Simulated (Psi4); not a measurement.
**[OF2]+ (SMILES F[O+]F): UHF/cc-pCVTZ (density fitting)**

Aim: the vertical electron affinity of [OF2]+ at UHF/cc-pCVTZ (density fitting), from 2 runs. 

Program for the calculation: Psi4 1.11.

6 further runs of the same task are left out: 5 that didn't finish, 1 set aside as unsound or not needed.

## (1) Starting point

[OF2]+ has 3 atoms, charge +1, and is taken as a doublet. As SMILES, `F[O+]F`. The coordinates come from a GFN2-xTB relaxation.

Bond lengths: F1–O2 1.287 Å, O2–F3 1.287 Å. Angles: F1–O2–F3 110.7°.

## (2) Energy and one-electron properties at UHF/cc-pCVTZ (density fitting)

File calc.py:

```python
import psi4

psi4.set_memory(1600000000)
psi4.set_num_threads(1)
psi4.core.set_output_file('output.dat', False)

geom = psi4.geometry("""
1 2
F      1.75427056    -0.56572731     0.90506543
O      0.00113384     0.91636599     0.10096807
F     -1.75540439    -0.35061979    -1.00605239
units au
symmetry c1
""")

psi4.set_options(dict(basis='cc-pCVTZ', reference='uhf', scf_type='df'))

E, wfn = psi4.energy("hf", molecule=geom, return_wfn=True)
psi4.oeprop(wfn, "MULLIKEN_CHARGES", "QUADRUPOLE", "WIBERG_LOWDIN_INDICES", "DIPOLE", "MULTIPOLE(3)", title="HF")
print(f'hf energy: {E:.10f} Eh')
```

Started as:

```
$ python calc.py
```

output.dat (excerpt; [...] marks lines left out):

```text
[...]
  Running in c1 symmetry.
[...]
  Nuclear repulsion =   79.441141833396102
[...]
  Multiplicity = 2
[...]
  Nalpha       = 13
  Nbeta        = 12
[...]
    Number of basis functions: 129
[...]
   @DF-UHF iter   1:  -272.87576713212138    3.16669e-01   6.05058e-03 DIIS/ADIIS
[...]
   @DF-UHF iter  13:  -273.11355101571252   -4.57392e-08   5.60633e-07 DIIS
[...]
   @S^2 Observed:                7.821444989E-01
[...]
    Orbital Energies [Eh]
    ---------------------
    Alpha Occupied:
       1A    -26.820296     2A    -26.820249     3A    -21.348958
       4A     -2.287108     5A     -2.077606     6A     -1.713308
       7A     -1.357498     8A     -1.271323     9A     -1.265844
      10A     -1.138612    11A     -1.080200    12A     -1.057335
      13A     -1.034679
    Alpha Virtual:
      14A     -0.186338    15A     -0.115444    16A      0.351763
      17A      0.356921    18A      0.362032    19A      0.423476
      20A      0.563908    21A      0.597598    22A      0.634880
      23A      0.635680    24A      0.643298    25A      0.763647
[...]
  @DF-UHF Final Energy:  -273.11355101571252
   => Energetics <=
    Nuclear Repulsion Energy =             79.4411418333961024
    One-Electron Energy =                -528.1652888745084056
    Two-Electron Energy =                 175.6105960253997864
    Total Energy =                       -273.1135510157125168
  UHF NO Occupations:
  HONO-2 :   11  A 1.9944107
  HONO-1 :   12  A 1.9926808
[...]
 Multipole Moments:
 ------------------------------------------------------------------------------------
     Multipole            Electronic (a.u.)      Nuclear  (a.u.)        Total (a.u.)
 ------------------------------------------------------------------------------------
 L = 1.  Multiply by 2.5417464519 to convert [e a0] to [Debye]
 Dipole X            :         -0.0053232            0.0222006            0.0168774
 Dipole Y            :         -0.0982455            0.4108900            0.3126445
 Dipole Z            :          0.0000000           -0.0000000            0.0000000
 Magnitude           :                                                    0.3130997
 L = 2.  Multiply by 1.3450342976 to convert [e a0^2] to [Debye ang]
 Quadrupole XX       :        -79.0630116           71.8947859           -7.1682257
 Quadrupole XY       :          3.2226860           -3.3150892           -0.0924032
[...]
  Mulliken Charges: (a.u.)
   Center  Symbol    Alpha    Beta     Spin     Total
       1     F     4.39663  4.41552 -0.01889  0.18786
       2     O     4.20670  3.16902  1.03768  0.62428
       3     F     4.39667  4.41546 -0.01879  0.18786
   Total alpha = 13.00000, Total beta = 12.00000, Total charge =  1.00000
  Wiberg Bond Indices using Orthogonal Lowdin Orbitals:
  Total Bond Index:
  Irrep: 1 Size: 3 x 3
[...]
```

On the terminal:

```text
hf energy: -273.1135510157 Eh
```

Run time: 1.9 s. Hardware: 1 thread of INTEL XEON PLATINUM 8581C at 2.10GHz (Emerald Rapids), shared host; peak memory 0.23 GiB.

Atomic charges (e):

```csv
atom,Mulliken
F1,+0.188
O2,+0.624
F3,+0.188
```

## (3) Singlet neutral OF2, same level

File input.json:

```json
{
 "schema_name": "qcschema_input",
 "schema_version": 1,
 "molecule": {
  "schema_name": "qcschema_molecule",
  "schema_version": 2,
  "symbols": ["F", "O", "F"],
  "geometry": [1.75427056, -0.56572731, 0.90506543, 0.00113384, 0.91636599, 0.10096807, -1.75540439, -0.35061979, -1.00605239],
  "molecular_charge": 0,
  "molecular_multiplicity": 1,
  "fix_symmetry": "c1"
 },
 "driver": "energy",
 "model": {
  "method": "hf",
  "basis": "cc-pCVTZ"
 },
 "keywords": {
  "reference": "uhf",
  "scf_type": "df",
  "scf_properties": ["MULLIKEN_CHARGES", "QUADRUPOLE", "WIBERG_LOWDIN_INDICES", "DIPOLE", "MULTIPOLE(3)"]
 }
}
```

Started as:

```
$ psi4 --qcschema input.json -n 1 --memory 1600MB
```

stdout (excerpt; [...] marks lines left out):

```text
[...]
  Running in c1 symmetry.
[...]
  Nuclear repulsion =   79.441141833396102
[...]
  Multiplicity = 1
[...]
  Nalpha       = 13
  Nbeta        = 13
[...]
    Number of basis functions: 129
[...]
   @DF-UHF iter   1:  -273.48834955165148   -2.95914e-01   3.69618e-03 DIIS/ADIIS
[...]
   @DF-UHF iter   8:  -273.55931368126130   -7.79127e-08   4.56336e-07 DIIS
[...]
   @S^2 Observed:               -7.105427358E-15
[...]
  @DF-UHF Final Energy:  -273.55931368126130
   => Energetics <=
    Nuclear Repulsion Energy =             79.4411418333961024
    One-Electron Energy =                -539.0132502210642542
    Two-Electron Energy =                 186.0127947064068223
    Total Energy =                       -273.5593136812613011
  UHF NO Occupations:
  HONO-2 :   11  A 2.0000000
  HONO-1 :   12  A 2.0000000
[...]
 Multipole Moments:
 ------------------------------------------------------------------------------------
     Multipole            Electronic (a.u.)      Nuclear  (a.u.)        Total (a.u.)
 ------------------------------------------------------------------------------------
 L = 1.  Multiply by 2.5417464519 to convert [e a0] to [Debye]
 Dipole X            :         -0.0201554            0.0222006            0.0020452
 Dipole Y            :         -0.3719083            0.4108900            0.0389816
 Dipole Z            :          0.0000000           -0.0000000            0.0000000
 Magnitude           :                                                    0.0390352
 L = 2.  Multiply by 1.3450342976 to convert [e a0^2] to [Debye ang]
 Quadrupole XX       :        -82.7701637           71.8947859          -10.8753778
 Quadrupole XY       :          3.3238322           -3.3150892            0.0087430
[...]
  Mulliken Charges: (a.u.)
   Center  Symbol    Alpha    Beta     Spin     Total
       1     F     4.53933  4.53933  0.00000 -0.07865
       2     O     3.92136  3.92136  0.00000  0.15728
       3     F     4.53931  4.53931  0.00000 -0.07863
   Total alpha = 13.00000, Total beta = 13.00000, Total charge = -0.00000
  Wiberg Bond Indices using Orthogonal Lowdin Orbitals:
  Total Bond Index:
  Irrep: 1 Size: 3 x 3
[...]
```

The result, in JSON:

```text
{
 "driver": "energy",
 "model": {
  "method": "hf",
  "basis": "cc-pCVTZ"
 },
 "success": true,
 "return_result": -273.5593136812613,
 "properties": {
  "calcinfo_nbasis": 129,
  "calcinfo_nmo": 129,
  "calcinfo_nalpha": 13,
  "calcinfo_nbeta": 13,
  "calcinfo_natom": 3,
  "nuclear_repulsion_energy": 79.4411418333961,
  "return_energy": -273.5593136812613,
  "scf_one_electron_energy": -539.0132502210643,
  "scf_two_electron_energy": 186.01279470640682,
  "scf_dipole_moment": [0.002045180918039291, 0.03898163292589407, 1.3738235889752058e-14],
  "scf_total_energy": -273.5593136812613,
  "scf_iterations": 8
 }
}
```

Run time: 1.8 s. Hardware: 1 thread of INTEL XEON PLATINUM 8581C at 2.10GHz (Emerald Rapids), shared host; peak memory 0.23 GiB.

Atomic charges (e):

```csv
atom,Mulliken
F1,-0.079
O2,+0.157
F3,-0.079
```

## (4) Outcome

At UHF/cc-pCVTZ (density fitting):

| quantity | value |
| --- | --- |
| doublet [OF2]+: total energy | -273.11355 Eh |
| doublet [OF2]+: HOMO energy (highest over α and β) | -28.16 eV |
| doublet [OF2]+: LUMO energy (lowest over α and β) | -9.51 eV |
| doublet [OF2]+: ⟨S²⟩ | 0.782 |
| singlet neutral OF2: total energy | -273.55931 Eh |
| singlet neutral OF2: dipole moment | 0.10 D |
| singlet neutral OF2: HOMO energy | -14.54 eV |
| singlet neutral OF2: LUMO energy | 6.42 eV |
| singlet neutral OF2: HOMO–LUMO gap | 20.96 eV |
| vertical electron affinity (to the singlet neutral) | 12.130 eV |

What this shows: At fixed nuclei the extra electron is bound by 12.13 eV (1170 kJ/mol). Mulliken charges (doublet [OF2]+) run from +0.19 on F1 to +0.62 on O2. Mulliken charges (singlet neutral OF2) run from -0.08 on F1 to +0.16 on O2.
